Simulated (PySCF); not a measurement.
**One shape, several levels: NO+ (nitrosonium)**

Aim: a comparison of 6 runs (HF/3-21G, B2PLYP/aug-cc-pVTZ, M06-L/aug-cc-pVTZ, SVWN5/aug-cc-pVTZ, r2SCAN/aug-cc-pVTZ, CCSD(T)/aug-cc-pVTZ) of NO+ (nitrosonium). 

Program for the calculation: PySCF 2.14.0.

2 further runs of the same task are left out: 2 set aside as unsound or not needed. Runs told in other sessions of the task aren't counted.

## (1) Starting point

NO+ has 2 atoms, charge +1, and is taken as a singlet. SMILES: `N#[O+]`. The N1–O2 distance was set to 1.223 Å, away from the relaxed value.

Bond lengths: N1–O2 1.223 Å.

## (2) The energy at HF/3-21G (run 1)

calc.py

```python
from pyscf import gto

mol = gto.Mole()
mol.atom = '''
N      0.000000     0.000000    -0.159480
O      0.000000     0.000000     1.063220
'''
mol.basis = '3-21g'
mol.max_memory = 1860
mol.verbose = 3
mol.spin = 0
mol.charge = 1
mol.build()

calc0 = mol.RHF()
calc0.conv_tol = 1e-10
calc0.kernel()
if not calc0.converged:
    calc0 = calc0.newton().run(calc0.mo_coeff, calc0.mo_occ)

e_final = calc0.e_tot
print('Final energy', e_final)
```

Run with:

```console
OMP_NUM_THREADS=1 python calc.py
```

Output:

```text
converged SCF energy = -128.070432230894
Final energy -128.0704322308939
```

It took 1 s on 1 thread of Arm Neoverse N1, shared host; peak memory 0.12 GiB.

## (3) A single-point energy at B2PLYP/aug-cc-pVTZ (run 2)

run.py

```python
from pyscf import gto, dft, mp

mol = gto.Mole()
mol.atom = [
    ('N', (0.000000, 0.000000, -0.159480)),
    ('O', (0.000000, 0.000000, 1.063220)),
]
mol.basis = 'aug-cc-pvtz'
mol.verbose = 3
mol.charge = 1
mol.max_memory = 1860
mol.build()

mf = dft.RKS(mol)
mf.xc = '0.53*HF + 0.47*B88, 0.73*LYP'
mf.conv_tol = 1e-10
mf.grids.level = 5
mf.kernel()
if not mf.converged:
    mf = mf.newton().run(mf.mo_coeff, mf.mo_occ)

pt = mp.MP2(mf, frozen=2).run()
e_final = mf.e_tot + 0.27 * pt.e_corr
print('PT2 part  %.8f' % (0.27 * pt.e_corr))
print('Final energy', e_final)
```

Run with:

```console
OMP_NUM_THREADS=1 python run.py
```

Output:

```text
converged SCF energy = -129.307845835343
E(RMP2) = -129.930316753918  E_corr = -0.622470918575144
E(SCS-RMP2) = -129.909241493659  E_corr = -0.601395658316226
PT2 part  -0.16806715
Final energy -129.47591298335794
```

It took 8.4 s on 1 thread of Arm Neoverse N1, shared host; peak memory 0.42 GiB.

Runs 3 to 5 aren't shown in full; the table further down has their settings and results.

## (4) A single-point energy at CCSD(T)/aug-cc-pVTZ (run 6)

calc.py

```python
from pyscf import gto, cc

system = gto.M(
    atom='''
N        0.000000       0.000000      -0.159480
O        0.000000       0.000000       1.063220
''',
    charge=1,
    basis='aug-cc-pvtz',
    max_memory=1860,
    verbose=3,
)

hf = system.RHF()
hf.conv_tol = 1e-10
hf.kernel()
if not hf.converged:
    hf = hf.newton().run(hf.mo_coeff, hf.mo_occ)

mycc = cc.CCSD(hf, frozen=2)
mycc.kernel()
e_t = mycc.ccsd_t()
e_tot = mycc.e_tot + e_t
print('E = %.10f Eh' % e_tot)
```

Run with:

```console
OMP_NUM_THREADS=1 python calc.py
```

Output:

```text
converged SCF energy = -128.871249409222
E(CCSD) = -129.3146996902453  E_corr = -0.4434502810232116
CCSD(T) correction = -0.0299365792793907
E = -129.3446362695 Eh
```

It took 20 s on 1 thread of Arm Neoverse N1, shared host; peak memory 0.47 GiB.

## (5) Overview of the runs

```csv
run,level,frozen core orbitals,integration grid,energy (Eh),HOMO energy (eV),LUMO energy (eV),HOMO–LUMO gap (eV),wall time
1,HF/3-21G,–,–,-128.070432,-29.39,-10.50,18.89,1 s
2,B2PLYP/aug-cc-pVTZ,2,5,-129.475913,-26.47,-12.89,13.58,8.4 s
3,M06-L/aug-cc-pVTZ,–,5,-129.525776,-23.08,-15.72,7.36,17 s
4,SVWN5/aug-cc-pVTZ,–,5,-128.571618,-22.94,-16.31,6.63,6.3 s
5,r2SCAN/aug-cc-pVTZ,–,5,-129.472853,-23.40,-15.94,7.46,17 s
6,CCSD(T)/aug-cc-pVTZ,2,–,-129.344636,-28.75,-9.64,19.11,20 s
```

## (6) Results

| quantity | value |
| --- | --- |
| run 6: total energy | -129.34464 Eh |
| run 6: HOMO energy (Hartree–Fock orbitals) | -28.75 eV |
| run 6: LUMO energy (Hartree–Fock orbitals) | -9.64 eV |
| run 6: HOMO–LUMO gap (Hartree–Fock orbitals) | 19.11 eV |
| run 6: correlation energy (2 core orbitals frozen) | -473.4 mEh |
| run 6: (T) correction | -29.94 mEh |
| run 6: T1 diagnostic | 0.029 |

**Reading.** Over runs 1, 2, 3, 4, 5 the HOMO–LUMO gap runs from 6.63 eV (SVWN5/aug-cc-pVTZ) to 18.89 eV (HF/3-21G). The two ends differ in method and basis. Totals of different functionals can't be ranked against each other. All runs together took 70 s, the longest 20 s.
